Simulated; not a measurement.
Input for the program: U-CCSD(T)/cc-pVDZ on N2, a point of a bond scan (R = 2.945 Å).

Input:
```yaml
crystal:
  periodic: [false, false, false]
  atoms:
    - {symbol: N, position_ang: [-0.00000000, -0.00000000, -0.54544860]}
    - {symbol: N, position_ang: [0.00000000, 0.00000000, 2.39997384]}
basis:
  gaussian:
    orbitals: cc-pVDZ
correlation: {method: ccsd_t, electrons: outside_noble_gas}
scf: {omitted_lower_state_checks: [cluster_reference]}
magnetization: {spin_polarized: true, initial_magnetization: 0}
```

Output:

```
Functional definition: HF
[...]
these checks for a lower state are left out or cut short: cluster_reference
integrals: 0.01 GiB planned
275 factors; integrals over basis functions are off by at most 2.6e-4 eV
mean field: 0.05 GiB planned
mean field evaluation 1: about -2938.8993 eV, gradient 2.6e0 eV
mean field evaluation 2: about -2938.8992 eV, gradient 2.6e0 eV
mean field evaluation 4: about -2938.9643 eV, gradient 2.9e-1 eV
mean field evaluation 8: about -2938.9650 eV, gradient 1.3e-2 eV
mean field evaluation 16: about -2945.4415 eV, gradient 9.1e0 eV
mean field evaluation 32: about -2956.8188 eV, gradient 1.0e-1 eV
mean field evaluation 64: about -2951.7605 eV, gradient 8.4e-5 eV
mean field evaluation 96: about -2952.6724 eV, gradient 5.8e0 eV
mean field evaluation 128: about -2950.1784 eV, gradient 6.6e-1 eV
mean field evaluation 160: about -2951.7539 eV, gradient 8.4e-1 eV
mean field evaluation 192: about -2938.9650 eV, gradient 4.7e-5 eV
mean field -2960.10876633 eV, -108.7819907289 hartree, gradient 2.3e-6 eV, S^2 2.998182; 13 other end points of the search recorded, 0 dependent functions left out
2 core orbitals not correlated
reference -2960.10876633 eV, -108.7819907289 hartree; 5, 5 occupied and 21, 21 virtual orbitals, 275 factors
second order -3.87024298 eV of doubles, -0.00000000 eV of singles
coupled cluster: 0.06 GiB planned
cycle   1  -4.55839218 eV  change   -6.9e-1 eV  update   4.0e-2
cycle   2  -4.73784699 eV  change   -1.8e-1 eV  update   1.2e-2
cycle   3  -4.74559341 eV  change   -7.7e-3 eV  update   3.2e-3
cycle   4  -4.74546091 eV  change    1.3e-4 eV  update   1.0e-3
cycle   5  -4.74553305 eV  change   -7.2e-5 eV  update   7.2e-4
cycle   6  -4.74549814 eV  change    3.5e-5 eV  update   4.9e-4
cycle   7  -4.74561066 eV  change   -1.1e-4 eV  update   3.2e-4
cycle   8  -4.74569292 eV  change   -8.2e-5 eV  update   2.2e-4
cycle   9  -4.74560486 eV  change    8.8e-5 eV  update   1.5e-4
cycle  10  -4.74568993 eV  change   -8.5e-5 eV  update   1.1e-4
cycle  11  -4.74572088 eV  change   -3.1e-5 eV  update   7.4e-5
cycle  12  -4.74570727 eV  change    1.4e-5 eV  update   4.7e-5
cycle  13  -4.74566185 eV  change    4.5e-5 eV  update   3.4e-5
cycle  14  -4.74567434 eV  change   -1.2e-5 eV  update   2.2e-5
cycle  15  -4.74568756 eV  change   -1.3e-5 eV  update   9.0e-6
cycle  16  -4.74569168 eV  change   -4.1e-6 eV  update   4.5e-6
coupled cluster: 0.06 GiB planned
perturbative correction -0.03635456 eV, -0.0013360055 hartree
Total energy: -2964.89081257 eV, -108.9577276869 hartree
Checks for a lower state left out: cluster_reference
```

The run converged. Its determinant has ⟨S²⟩ = 3.00, a mixture of spin states.

Cost: around 2.1 core-seconds (rough).
